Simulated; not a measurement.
The input, for the program:

```yaml
crystal:
  periodic: [false, false, false]
  atoms:
    - {symbol: Al, position_ang: [0.000000, 0.000000, 0.000000]}
    - {symbol: P, position_ang: [0.000000, 0.000000, 4.865978]}
basis:
  gaussian: {orbitals: "6-31G*"}
total_charge: 1
magnetization: {spin_polarized: true, initial_magnetization: 1}
hamiltonian: {xc: hf}
output: {forces: true, orbitals: {seedname: orbitals}}
```

```sh
$ dft run in.yaml --threads 1 --pin off --events-out ev --progress --plain --max-ram 2393MiB
```

**Question.** How does this run end?

**Answer.** Converged. The input was made wrong on purpose (coordinates in the wrong unit), so the run isn't a sound calculation of what was asked.
```
330 factors; integrals over basis functions are off by at most 3.4e-4 eV
mean field evaluation 1: about -15843.7622 eV, gradient 6.0e0 eV
mean field evaluation 2: about -15843.7652 eV, gradient 6.0e0 eV
mean field evaluation 4: about -15844.1210 eV, gradient 4.6e-1 eV
mean field evaluation 8: about -15844.1243 eV, gradient 4.6e-4 eV
mean field evaluation 16: about -15845.4408 eV, gradient 2.5e-2 eV
mean field evaluation 32: about -15845.4458 eV, gradient 6.4e-5 eV
mean field evaluation 64: about -15845.4379 eV, gradient 5.7e-2 eV
mean field evaluation 96: about -15845.4054 eV, gradient 5.7e-1 eV
mean field evaluation 128: about -15845.4351 eV, gradient 6.9e-3 eV
mean field evaluation 160: about -15845.4444 eV, gradient 3.1e-2 eV
mean field evaluation 192: about -15843.7622 eV, gradient 6.0e0 eV
mean field -15845.44580296 eV, -582.3093928299 hartree, gradient 1.5e-9 eV, S^2 1.772405; 4 other end points of the search recorded, 0 dependent functions left out
the calculation of the forces begins
reference -15845.44580296 eV, -582.3093928299 hartree; 14, 13 occupied and 24, 25 virtual orbitals, 330 factors
Total energy: -15845.44580296 eV, -582.3093928299 hartree
Atom 0 at     0.000000     0.000000     0.000000 Å, force    -0.000000    -0.000000     0.051382 eV/Å
Atom 1 at     0.000000     0.000000     4.865978 Å, force    -0.000000    -0.000000    -0.051382 eV/Å
Dipole moment:     0.000000     0.000000    -2.473735 e Å
```

Cost: the run behind this (2 atoms in its input) needed 0.78 s on one thread of Arm Neoverse V2. The host was shared with other jobs. The program was a development build.
